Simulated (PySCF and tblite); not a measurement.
Computed ¹H and ¹³C shifts (ppm) of 4 molecules with 3 carbons each, averaged over conformers at 298.15 K: GIAO PBE0/pcSseg-1 on PBE0-D3(BJ)/def2-SVP geometries, unscaled, against TMS (¹H), TMS (¹³C) at the same level; H on other atoms than carbon is left out (PySCF, tblite).

P. ¹H: 6.20 (1H), 5.57 (1H), 5.40 (1H), 4.17 (2H) ¹³C: 148.7 (1C), 120.9 (1C), 67.3 (1C)
Q. ¹H: 6.57 (1H), 4.03 (1H), 4.01 (1H), 3.45 (3H) ¹³C: 160.0 (1C), 86.9 (1C), 53.6 (1C)
R. ¹H: 3.63 (6H) ¹³C: 162.0 (1C), 54.2 (2C)
S. ¹H: 9.82 (1H), 2.24 (2H), 1.06 (3H) ¹³C: 204.4 (1C), 41.7 (1C), 7.3 (1C)

The molecules:
1. C₃H₆O, SMILES C=CCO
2. C₃H₆O, SMILES C=COC
3. C₃H₆O, SMILES CCC=O
4. C3H6O3, SMILES COC(=O)OC

Question: Which spectrum belongs to which molecule?

Answer: P is 1; Q is 2; R is 4; S is 3.

Assigned:
1. [CH2:1]=[CH:2][CH2:3][OH:4]: ¹³C: 148.7 (C2), 120.9 (C1), 67.3 (C3) ppm.
2. [CH2:1]=[CH:2][O:3][CH3:4]: ¹³C: 160.0 (C2), 86.9 (C1), 53.6 (C4) ppm.
3. [CH3:1][CH2:2][CH:3]=[O:4]: ¹³C: 204.4 (C3), 41.7 (C2), 7.3 (C1) ppm.
4. [CH3:1][O:2][C:3](=[O:4])[O:5][CH3:6]: ¹³C: 162.0 (C3), 54.2 (C1/C6) ppm.

Unscaled shifts at such levels can be off by 15 ppm or more for ¹³C and 0.8 ppm for ¹H.

For scale, the study of C=CCO took 44 s on 1 thread of Arm Neoverse V1 (shared host) (rough), launched as `OMP_NUM_THREADS=1 python ens_run.py task.json out`.
